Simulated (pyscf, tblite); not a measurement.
H₃Ge–SeH + H₂ -> :HGe–SeH [singlet] + H₂ + H₂: energy along the mass-weighted descent from the GFN2-xTB saddle (tblite), relative to the relaxed reactant side, a complex of the molecules.

| s (amu^1/2 bohr) | E (kcal/mol) |
|---|---|
| -3.63 | 0.6 |
| -3.50 | 0.6 |
| -3.34 | 0.7 |
| -3.15 | 0.9 |
| -2.92 | 1.1 |
| -2.55 | 1.7 |
| -1.56 | 7.3 |
| 0.480 | 26.5 |
| 2.52 | 10.8 |
| 3.26 | 9.4 |
| 3.74 | 8.6 |
| 4.12 | 8.1 |
| 4.43 | 7.8 |
| 4.67 | 7.6 |
| 4.90 | 7.4 |

### Question
The GFN2-xTB barrier from the reactant side is 125.2 kJ/mol. What does ωB97X-D3(BJ) (PySCF) give from its own reactant-side minimum, in def2-SVP and in def2-TZVP?

### Answer
275.6 kJ/mol in the double-zeta basis after reoptimising the saddle, and 281.9 kJ/mol in the triple-zeta single point, so the tight-binding barrier lies 156.7 kJ/mol under the latter. The imaginary mode goes from 1241i to 1913i cm⁻¹.
